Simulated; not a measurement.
Saddle point of CHF3, singlet (CF₂ + HF → CHF₃ ([F][CH]([F])[F]); bonds formed: C1–H4, C1–F5; bonds broken: H4–F5), PBE0-D4/def2-TZVP structure:

```xyz
5
angstrom
C -0.0844 -0.1970 -0.4090
F -0.0886 -1.4155 -0.0277
F 1.0265 0.0760 -0.9761
H -0.7157 0.6477 0.1770
F -0.1377 0.8888 1.2358
```

Energies are electronic, without zero-point energy. Barriers and step energies count from the start structure reached by relaxing down the imaginary mode; all methods use the PBE0-D4 structures, on which another method's saddle can fall below an end. Basis: def2-TZVPP, with def2-QZVPP for the basis limit; cores frozen in the correlated methods. B3LYP uses VWN-RPA correlation. Extrapolation: Hartree–Fock as exp(−7.88 √X), correlation as X^−2.97.

```csv
method,barrier (kJ/mol),step energy (kJ/mol)
SPW92,28.1,-257.7
PBE-D4,50.5,-223.7
BLYP-D4,60.6,-205.5
r2SCAN-D4,?,-240.3
B97M-V,76.6,-230.5
PBE0-D4,?,-239.2
B3LYP-D4,80.6,-221.7
r2SCAN0-D4,81.2,-248.0
BHLYP-D4,109.2,-236.7
CAM-B3LYP-D4,87.5,-231.6
wB97X-V,92.7,-232.2
wB97M-V,95.1,-222.4
B2PLYP,87.8,-224.0
PBE-QIDH,95.1,-244.8
RPA on PBE,99.7,-211.1
HF,?,-226.0
MP2,97.6,-233.7
CCSD,118.6,-225.9
CCSD(T),105.7,-222.2
```

Fill in the withheld barriers. (Judge from chemistry; the value comes from the calculation.)

Computed: r2SCAN-D4 56.6; PBE0-D4 77.8; HF 161.3 kJ/mol. Each is the energy of the saddle less that of the start structure, by the same method.

For comparison, the barrier by CCSD(T) at an estimated basis limit (MP2 extrapolated from triple and quadruple zeta, plus CCSD(T) − MP2 in triple zeta) is 103.1 kJ/mol.

The T1 diagnostic stays at or below 0.020.

Labels in which every atom is bracketed show which atoms are joined, not bond orders.

For scale, one of the runs: CCSD(T)/def2-TZVPP, 138 basis functions, launched by `dft run in.yaml --threads 2 --pin off --events-out ev --progress --plain --max-ram 4352MiB`. The run took 19 s on 2 CPU threads (shared host), with 0.9 GiB of host memory at its peak.
